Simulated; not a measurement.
Molecular dynamics of CH₅B

input.yaml

```yaml
crystal:
  periodic: [false, false, false]
  atoms:
    - { symbol: B, position_ang: [-0.00018, -0.019509, 0.02902] }
    - { symbol: C, position_ang: [-0.012509, -0.081452, 1.567413] }
    - { symbol: H, position_ang: [-0.969502, -0.375926, 2.032196] }
    - { symbol: H, position_ang: [0.832089, -0.615254, 2.036624] }
    - { symbol: H, position_ang: [0.129115, 0.994849, 1.83861] }
    - { symbol: H, position_ang: [1.039746, -0.090831, -0.588728] }
    - { symbol: H, position_ang: [-1.018758, 0.188123, -0.593636] }
basis:
  gaussian: { orbitals: "6-31G*" }
hamiltonian:
  xc: lda
md:
  timestep: 1.0
  n_steps: 250
  ensemble: nve
  temperature: 300.0
  initial_velocities: maxwell_boltzmann
  seed: 373340
  masses: [{ species: H, mass: 10.0 }]
```

Command:

```bash
$ dft run input.yaml --threads 1 --pin off --max-ram 2048MiB --backend cpu --events-out ev --progress --plain --runs-dir out
```

It starts from a relaxed structure.

Output, in part (one step line in 3, the closing report, with atoms numbered from 0):

```
md step     0: t =     0.00 fs  T =   300.0 K  F+E_penalty+E_count = -1774.79519162 eV  E_kin = 0.193890 eV  conserved = -1774.60130162 eV  (22 SCF iters)
md step     3: t =     3.00 fs  T =   230.9 K  F+E_penalty+E_count = -1774.75000807 eV  E_kin = 0.149248 eV  conserved = -1774.60076045 eV  (27 SCF iters)
md step     6: t =     6.00 fs  T =   123.6 K  F+E_penalty+E_count = -1774.67996084 eV  E_kin = 0.079859 eV  conserved = -1774.60010200 eV  (28 SCF iters)
md step     9: t =     9.00 fs  T =   100.8 K  F+E_penalty+E_count = -1774.66550497 eV  E_kin = 0.065124 eV  conserved = -1774.60038065 eV  (27 SCF iters)
md step    12: t =    12.00 fs  T =   117.9 K  F+E_penalty+E_count = -1774.67700106 eV  E_kin = 0.076180 eV  conserved = -1774.60082120 eV  (27 SCF iters)
md step    15: t =    15.00 fs  T =    94.0 K  F+E_penalty+E_count = -1774.66133576 eV  E_kin = 0.060755 eV  conserved = -1774.60058120 eV  (27 SCF iters)
md step    18: t =    18.00 fs  T =    72.6 K  F+E_penalty+E_count = -1774.64707306 eV  E_kin = 0.046930 eV  conserved = -1774.60014337 eV  (28 SCF iters)
md step    21: t =    21.00 fs  T =   130.6 K  F+E_penalty+E_count = -1774.68483631 eV  E_kin = 0.084376 eV  conserved = -1774.60046006 eV  (27 SCF iters)
md step    24: t =    24.00 fs  T =   208.0 K  F+E_penalty+E_count = -1774.73547464 eV  E_kin = 0.134423 eV  conserved = -1774.60105130 eV  (27 SCF iters)
md step    27: t =    27.00 fs  T =   202.5 K  F+E_penalty+E_count = -1774.73160006 eV  E_kin = 0.130878 eV  conserved = -1774.60072176 eV  (27 SCF iters)
md step    30: t =    30.00 fs  T =   168.8 K  F+E_penalty+E_count = -1774.70943548 eV  E_kin = 0.109121 eV  conserved = -1774.60031451 eV  (28 SCF iters)
md step    33: t =    33.00 fs  T =   177.4 K  F+E_penalty+E_count = -1774.71534762 eV  E_kin = 0.114667 eV  conserved = -1774.60068039 eV  (27 SCF iters)
md step    36: t =    36.00 fs  T =   168.9 K  F+E_penalty+E_count = -1774.70996025 eV  E_kin = 0.109162 eV  conserved = -1774.60079803 eV  (27 SCF iters)
md step    39: t =    39.00 fs  T =   115.5 K  F+E_penalty+E_count = -1774.67507225 eV  E_kin = 0.074621 eV  conserved = -1774.60045090 eV  (27 SCF iters)
md step    42: t =    42.00 fs  T =    80.9 K  F+E_penalty+E_count = -1774.65240978 eV  E_kin = 0.052260 eV  conserved = -1774.60015017 eV  (27 SCF iters)
md step    45: t =    45.00 fs  T =   123.7 K  F+E_penalty+E_count = -1774.68023880 eV  E_kin = 0.079926 eV  conserved = -1774.60031321 eV  (27 SCF iters)
md step    48: t =    48.00 fs  T =   207.9 K  F+E_penalty+E_count = -1774.73529500 eV  E_kin = 0.134384 eV  conserved = -1774.60091137 eV  (27 SCF iters)
md step    51: t =    51.00 fs  T =   223.1 K  F+E_penalty+E_count = -1774.74524449 eV  E_kin = 0.144206 eV  conserved = -1774.60103837 eV  (23 SCF iters)
md step    54: t =    54.00 fs  T =   155.5 K  F+E_penalty+E_count = -1774.70086173 eV  E_kin = 0.100472 eV  conserved = -1774.60039003 eV  (27 SCF iters)
md step    57: t =    57.00 fs  T =   118.9 K  F+E_penalty+E_count = -1774.67722730 eV  E_kin = 0.076846 eV  conserved = -1774.60038083 eV  (27 SCF iters)
md step    60: t =    60.00 fs  T =   125.0 K  F+E_penalty+E_count = -1774.68148620 eV  E_kin = 0.080792 eV  conserved = -1774.60069393 eV  (26 SCF iters)
md step    63: t =    63.00 fs  T =   117.2 K  F+E_penalty+E_count = -1774.67632276 eV  E_kin = 0.075737 eV  conserved = -1774.60058607 eV  (27 SCF iters)
md step    66: t =    66.00 fs  T =   106.6 K  F+E_penalty+E_count = -1774.66933681 eV  E_kin = 0.068916 eV  conserved = -1774.60042036 eV  (27 SCF iters)
md step    69: t =    69.00 fs  T =   124.7 K  F+E_penalty+E_count = -1774.68100684 eV  E_kin = 0.080591 eV  conserved = -1774.60041546 eV  (24 SCF iters)
md step    72: t =    72.00 fs  T =   169.4 K  F+E_penalty+E_count = -1774.71013923 eV  E_kin = 0.109511 eV  conserved = -1774.60062860 eV  (27 SCF iters)
md step    75: t =    75.00 fs  T =   200.4 K  F+E_penalty+E_count = -1774.73024642 eV  E_kin = 0.129524 eV  conserved = -1774.60072197 eV  (27 SCF iters)
md step    78: t =    78.00 fs  T =   202.2 K  F+E_penalty+E_count = -1774.73123525 eV  E_kin = 0.130700 eV  conserved = -1774.60053559 eV  (27 SCF iters)
md step    81: t =    81.00 fs  T =   204.7 K  F+E_penalty+E_count = -1774.73295281 eV  E_kin = 0.132315 eV  conserved = -1774.60063807 eV  (27 SCF iters)
md step    84: t =    84.00 fs  T =   188.7 K  F+E_penalty+E_count = -1774.72289353 eV  E_kin = 0.121983 eV  conserved = -1774.60091070 eV  (26 SCF iters)
md step    87: t =    87.00 fs  T =   113.3 K  F+E_penalty+E_count = -1774.67383020 eV  E_kin = 0.073254 eV  conserved = -1774.60057578 eV  (23 SCF iters)
md step    90: t =    90.00 fs  T =    42.0 K  F+E_penalty+E_count = -1774.62729572 eV  E_kin = 0.027176 eV  conserved = -1774.60011950 eV  (26 SCF iters)
md step    93: t =    93.00 fs  T =    62.0 K  F+E_penalty+E_count = -1774.64030354 eV  E_kin = 0.040058 eV  conserved = -1774.60024533 eV  (26 SCF iters)
md step    96: t =    96.00 fs  T =   148.7 K  F+E_penalty+E_count = -1774.69689741 eV  E_kin = 0.096114 eV  conserved = -1774.60078353 eV  (27 SCF iters)
md step    99: t =    99.00 fs  T =   197.3 K  F+E_penalty+E_count = -1774.72848225 eV  E_kin = 0.127507 eV  conserved = -1774.60097499 eV  (27 SCF iters)
md step   102: t =   102.00 fs  T =   173.9 K  F+E_penalty+E_count = -1774.71283564 eV  E_kin = 0.112360 eV  conserved = -1774.60047595 eV  (27 SCF iters)
md step   105: t =   105.00 fs  T =   166.0 K  F+E_penalty+E_count = -1774.70764103 eV  E_kin = 0.107315 eV  conserved = -1774.60032599 eV  (24 SCF iters)
md step   108: t =   108.00 fs  T =   201.1 K  F+E_penalty+E_count = -1774.73073900 eV  E_kin = 0.129939 eV  conserved = -1774.60080002 eV  (27 SCF iters)
md step   111: t =   111.00 fs  T =   195.7 K  F+E_penalty+E_count = -1774.72738478 eV  E_kin = 0.126483 eV  conserved = -1774.60090135 eV  (27 SCF iters)
md step   114: t =   114.00 fs  T =   129.5 K  F+E_penalty+E_count = -1774.68418960 eV  E_kin = 0.083721 eV  conserved = -1774.60046887 eV  (27 SCF iters)
md step   117: t =   117.00 fs  T =    83.8 K  F+E_penalty+E_count = -1774.65433732 eV  E_kin = 0.054143 eV  conserved = -1774.60019436 eV  (28 SCF iters)
md step   120: t =   120.00 fs  T =   109.6 K  F+E_penalty+E_count = -1774.67134212 eV  E_kin = 0.070817 eV  conserved = -1774.60052521 eV  (27 SCF iters)
md step   123: t =   123.00 fs  T =   147.5 K  F+E_penalty+E_count = -1774.69619307 eV  E_kin = 0.095350 eV  conserved = -1774.60084349 eV  (23 SCF iters)
md step   126: t =   126.00 fs  T =   147.4 K  F+E_penalty+E_count = -1774.69573569 eV  E_kin = 0.095277 eV  conserved = -1774.60045869 eV  (27 SCF iters)
md step   129: t =   129.00 fs  T =   170.8 K  F+E_penalty+E_count = -1774.71086264 eV  E_kin = 0.110371 eV  conserved = -1774.60049153 eV  (27 SCF iters)
md step   132: t =   132.00 fs  T =   208.8 K  F+E_penalty+E_count = -1774.73597235 eV  E_kin = 0.134979 eV  conserved = -1774.60099331 eV  (27 SCF iters)
md step   135: t =   135.00 fs  T =   172.8 K  F+E_penalty+E_count = -1774.71248071 eV  E_kin = 0.111676 eV  conserved = -1774.60080430 eV  (27 SCF iters)
md step   138: t =   138.00 fs  T =    89.5 K  F+E_penalty+E_count = -1774.65810343 eV  E_kin = 0.057816 eV  conserved = -1774.60028695 eV  (27 SCF iters)
md step   141: t =   141.00 fs  T =    58.4 K  F+E_penalty+E_count = -1774.63786488 eV  E_kin = 0.037770 eV  conserved = -1774.60009504 eV  (23 SCF iters)
md step   144: t =   144.00 fs  T =   118.0 K  F+E_penalty+E_count = -1774.67670432 eV  E_kin = 0.076250 eV  conserved = -1774.60045387 eV  (27 SCF iters)
md step   147: t =   147.00 fs  T =   195.6 K  F+E_penalty+E_count = -1774.72743846 eV  E_kin = 0.126424 eV  conserved = -1774.60101423 eV  (27 SCF iters)
md step   150: t =   150.00 fs  T =   193.7 K  F+E_penalty+E_count = -1774.72597777 eV  E_kin = 0.125198 eV  conserved = -1774.60077993 eV  (27 SCF iters)
md step   153: t =   153.00 fs  T =   163.4 K  F+E_penalty+E_count = -1774.70576744 eV  E_kin = 0.105580 eV  conserved = -1774.60018790 eV  (28 SCF iters)
md step   156: t =   156.00 fs  T =   201.8 K  F+E_penalty+E_count = -1774.73114706 eV  E_kin = 0.130420 eV  conserved = -1774.60072749 eV  (27 SCF iters)
md step   159: t =   159.00 fs  T =   221.6 K  F+E_penalty+E_count = -1774.74424324 eV  E_kin = 0.143201 eV  conserved = -1774.60104192 eV  (27 SCF iters)
md step   162: t =   162.00 fs  T =   154.9 K  F+E_penalty+E_count = -1774.70074189 eV  E_kin = 0.100091 eV  conserved = -1774.60065123 eV  (27 SCF iters)
md step   165: t =   165.00 fs  T =    68.4 K  F+E_penalty+E_count = -1774.64448280 eV  E_kin = 0.044233 eV  conserved = -1774.60024944 eV  (27 SCF iters)
md step   168: t =   168.00 fs  T =    43.0 K  F+E_penalty+E_count = -1774.62802958 eV  E_kin = 0.027823 eV  conserved = -1774.60020698 eV  (27 SCF iters)
md step   171: t =   171.00 fs  T =    87.0 K  F+E_penalty+E_count = -1774.65676538 eV  E_kin = 0.056226 eV  conserved = -1774.60053930 eV  (27 SCF iters)
md step   174: t =   174.00 fs  T =   138.0 K  F+E_penalty+E_count = -1774.68991169 eV  E_kin = 0.089165 eV  conserved = -1774.60074685 eV  (27 SCF iters)
md step   177: t =   177.00 fs  T =   161.7 K  F+E_penalty+E_count = -1774.70501020 eV  E_kin = 0.104518 eV  conserved = -1774.60049262 eV  (27 SCF iters)
md step   180: t =   180.00 fs  T =   199.7 K  F+E_penalty+E_count = -1774.72961942 eV  E_kin = 0.129059 eV  conserved = -1774.60056075 eV  (27 SCF iters)
md step   183: t =   183.00 fs  T =   237.8 K  F+E_penalty+E_count = -1774.75467932 eV  E_kin = 0.153715 eV  conserved = -1774.60096406 eV  (27 SCF iters)
md step   186: t =   186.00 fs  T =   207.5 K  F+E_penalty+E_count = -1774.73494821 eV  E_kin = 0.134109 eV  conserved = -1774.60083965 eV  (27 SCF iters)
md step   189: t =   189.00 fs  T =   131.8 K  F+E_penalty+E_count = -1774.68556222 eV  E_kin = 0.085184 eV  conserved = -1774.60037807 eV  (26 SCF iters)
md step   192: t =   192.00 fs  T =   101.2 K  F+E_penalty+E_count = -1774.66561677 eV  E_kin = 0.065375 eV  conserved = -1774.60024129 eV  (26 SCF iters)
md step   195: t =   195.00 fs  T =   136.5 K  F+E_penalty+E_count = -1774.68898030 eV  E_kin = 0.088226 eV  conserved = -1774.60075449 eV  (27 SCF iters)
md step   198: t =   198.00 fs  T =   146.5 K  F+E_penalty+E_count = -1774.69556015 eV  E_kin = 0.094702 eV  conserved = -1774.60085835 eV  (27 SCF iters)
md step   201: t =   201.00 fs  T =   111.3 K  F+E_penalty+E_count = -1774.67228029 eV  E_kin = 0.071952 eV  conserved = -1774.60032834 eV  (27 SCF iters)
md step   204: t =   204.00 fs  T =   121.0 K  F+E_penalty+E_count = -1774.67849766 eV  E_kin = 0.078191 eV  conserved = -1774.60030616 eV  (27 SCF iters)
md step   207: t =   207.00 fs  T =   180.7 K  F+E_penalty+E_count = -1774.71758622 eV  E_kin = 0.116800 eV  conserved = -1774.60078623 eV  (27 SCF iters)
md step   210: t =   210.00 fs  T =   202.6 K  F+E_penalty+E_count = -1774.73186281 eV  E_kin = 0.130951 eV  conserved = -1774.60091207 eV  (27 SCF iters)
md step   213: t =   213.00 fs  T =   158.1 K  F+E_penalty+E_count = -1774.70280438 eV  E_kin = 0.102150 eV  conserved = -1774.60065466 eV  (27 SCF iters)
md step   216: t =   216.00 fs  T =   100.0 K  F+E_penalty+E_count = -1774.66498065 eV  E_kin = 0.064650 eV  conserved = -1774.60033033 eV  (27 SCF iters)
md step   219: t =   219.00 fs  T =    94.5 K  F+E_penalty+E_count = -1774.66142719 eV  E_kin = 0.061067 eV  conserved = -1774.60035971 eV  (27 SCF iters)
md step   222: t =   222.00 fs  T =   136.5 K  F+E_penalty+E_count = -1774.68892524 eV  E_kin = 0.088232 eV  conserved = -1774.60069291 eV  (27 SCF iters)
md step   225: t =   225.00 fs  T =   171.2 K  F+E_penalty+E_count = -1774.71126689 eV  E_kin = 0.110642 eV  conserved = -1774.60062465 eV  (27 SCF iters)
md step   228: t =   228.00 fs  T =   198.8 K  F+E_penalty+E_count = -1774.72914421 eV  E_kin = 0.128469 eV  conserved = -1774.60067494 eV  (27 SCF iters)
md step   231: t =   231.00 fs  T =   208.8 K  F+E_penalty+E_count = -1774.73568612 eV  E_kin = 0.134915 eV  conserved = -1774.60077067 eV  (27 SCF iters)
md step   234: t =   234.00 fs  T =   183.4 K  F+E_penalty+E_count = -1774.71916113 eV  E_kin = 0.118548 eV  conserved = -1774.60061283 eV  (27 SCF iters)
md step   237: t =   237.00 fs  T =   147.5 K  F+E_penalty+E_count = -1774.69585742 eV  E_kin = 0.095351 eV  conserved = -1774.60050631 eV  (27 SCF iters)
md step   240: t =   240.00 fs  T =   123.8 K  F+E_penalty+E_count = -1774.68054185 eV  E_kin = 0.080026 eV  conserved = -1774.60051599 eV  (27 SCF iters)
md step   243: t =   243.00 fs  T =   112.3 K  F+E_penalty+E_count = -1774.67319817 eV  E_kin = 0.072600 eV  conserved = -1774.60059787 eV  (27 SCF iters)
md step   246: t =   246.00 fs  T =    99.7 K  F+E_penalty+E_count = -1774.66506162 eV  E_kin = 0.064449 eV  conserved = -1774.60061274 eV  (27 SCF iters)
md step   249: t =   249.00 fs  T =    88.2 K  F+E_penalty+E_count = -1774.65745398 eV  E_kin = 0.057026 eV  conserved = -1774.60042823 eV  (27 SCF iters)
md step   250: t =   250.00 fs  T =    90.7 K  F+E_penalty+E_count = -1774.65899639 eV  E_kin = 0.058641 eV  conserved = -1774.60035584 eV  (23 SCF iters)
Total energy: -1774.65901552 eV, -65.2175159132 hartree
Atom 0 at     0.036958     0.039488     0.035378 Å, force    -0.455088    -1.101230     0.143246 eV/Å
Atom 1 at    -0.036782    -0.089883     1.599583 Å, force     1.492535     0.066633    -1.743235 eV/Å
Atom 2 at    -0.948883    -0.384866     2.070053 Å, force    -1.107430    -0.457636     0.293252 eV/Å
Atom 3 at     0.841828    -0.601387     2.019563 Å, force     0.001577     0.041570     0.266928 eV/Å
Atom 4 at     0.059154     0.977889     1.821976 Å, force     0.226796     0.788045     0.436408 eV/Å
Atom 5 at     1.048864    -0.164468    -0.651718 Å, force    -0.319170     0.377045     0.571880 eV/Å
Atom 6 at    -0.999264     0.220144    -0.580322 Å, force     0.160780     0.285573     0.031521 eV/Å
Dipole moment:     0.008014     0.065360     0.187495 e Å
```

The run went to its last step. The conserved energy stayed within 0.18 meV per atom of its start (net change 0.14 meV per atom), so the integration is sound. Over the second half the temperature averaged 0.49 of the 300 K drawn at the start: a run that starts near a minimum puts about half its kinetic energy into the potential. A run of 0.25 ps of so small a system gives no equilibrium averages.

The same pairs are bonded in the first frame and the last. Pairs count as bonded within 1.25 times the sum of covalent radii (0.12 Å more for H–H).

Last frame:

```xyz
7
Properties=species:S:1:pos:R:3
B 0.037 0.040 0.035
C -0.037 -0.090 1.600
H -0.949 -0.385 2.070
H 0.842 -0.601 2.020
H 0.059 0.978 1.822
H 1.049 -0.165 -0.652
H -0.999 0.220 -0.580
```

The run took 120 s on 1 thread of Arm Neoverse V1 (shared host), peak memory 0.082 GiB.
